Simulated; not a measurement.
Compare A (`C1C[C@H]2C[C@@H]12`) with its isomer B (`C1=CCCC1`).

Gas-phase electronic energies from the program, PBE0-D4/def2-TZVP geometries. CCSD(T)/CBS adds triple-zeta CCSD(T) − MP2 to the extrapolated MP2 energy (def2 sets, frozen cores). Functionals use def2-TZVPP. B3LYP here is the variant with VWN-RPA as its local correlation; programs differ in this.

(1) Which isomer does CCSD(T)/CBS put lower? Give the gap. (Estimate.)

(2) Give E(B) − E(A) in kcal/mol with CCSD(T)/def2-TZVPP, CCSD/def2-TZVPP, PBE-D4, r2SCAN-D4, B3LYP-D4, LDA (SPW92), B2PLYP. (Best estimate.)

(3) Does the order hold for the free energy at 298.15 K (harmonic terms from PBE0-D4)? (Estimate.)

Largest T1 diagnostic: 0.010.

Answers

(1) Computed: B, by 29.4 kcal/mol.

(2) Computed: CCSD(T)/def2-TZVPP -29.3, CCSD/def2-TZVPP -29.2, PBE-D4 -26.5, r2SCAN-D4 -27.9, B3LYP-D4 -31.0, LDA (SPW92) -24.4, B2PLYP -30.0. None reverses the order clearly.

(3) The program gave: Yes: G(B) − G(A) = -29.5 kcal/mol.

From r2SCAN to r2SCAN0 (25 % exact exchange), in def2-TZVPP and without D4, E(B) − E(A) moves by +0.9 kcal/mol. In def2-TZVPP, CCSD(T) changes the Hartree–Fock value by +3.5 kcal/mol (the triples alone add −0.0 kcal/mol) and MP2 changes it by +5.8 kcal/mol.

Wall times of runs on species here (13 atoms): PBE-D4/def2-TZVPP single point (2 runs), 2.6 to 2.8 s each; B3LYP-D4/def2-TZVPP single point (2 runs), 4.8 to 5 s each; PBE0-D4/def2-TZVP relaxation (2 runs), 18 to 21 s each; PBE0-D4/def2-TZVP vibrational analysis (2 runs), 95 s to 2.7 min each. They ran on 4 threads of Arm Neoverse V1. The hosts were shared with other jobs. The program was a development build.
